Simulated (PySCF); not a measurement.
Choosing a molecule for a target property.

Species are written as SMILES; each is one conformer at its optimised geometry, gas phase, non-relativistic unless stated. Electronic properties by PySCF.

The conformers computed, where there is a choice (atom-mapped SMILES and torsion angles):
- `[CH2:1]=[CH:2][c:3]1[cH:4][cH:5][s:6][c:7]1[C:8](=[O:9])[Cl:10]`: C1–C2–C3–C4 0°, S6–C7–C8–O9 180°
- `[CH3:1][C@@H:2]1[C@@H:3]([F:4])[CH2:5][C@:6]1([CH3:7])[C:8](=[O:9])[Cl:10]`: C5–C6–C8–O9 -6°

The conformers of `CCC[P@@H](=O)CCCO` and `CCP1CCP(P)CC1` aren't listed.

Problem. Wanted: HOMO–LUMO gap between 7 eV and 7.4 eV (PBE0/pcSseg-1) and HOMO energy below -8 eV (PBE0/pcSseg-1), at GFN2-xTB geometries. Which candidate meets both?
A. `C[C@@H]1[C@@H](F)C[C@]1(C)C(=O)Cl`
B. `ClC(c1sccc1C=C)=O`
C. `CCP1CCP(P)CC1`
D. `N=[PH3]`
E. `C(CCO)[P@@H](CCC)=O`

Solution. A. Computed values:
```
                          species  HOMO–LUMO gap  HOMO energy
                ClC(c1sccc1C=C)=O        4.62 eV     -7.20 eV
                    CCP1CCP(P)CC1        6.54 eV     -6.31 eV
C[C@@H]1[C@@H](F)C[C@]1(C)C(=O)Cl        7.31 eV     -8.50 eV
                          N=[PH3]        7.43 eV     -6.65 eV
              C(CCO)[P@@H](CCC)=O        7.94 eV     -7.09 eV
```

Run times: 5 timed runs behind this (PBE0/pcSseg-1 NMR shielding; inputs of 6 to 24 atoms) took 2 s to 2.8 min of wall time each (median 69 s), on one thread (processor not recorded).
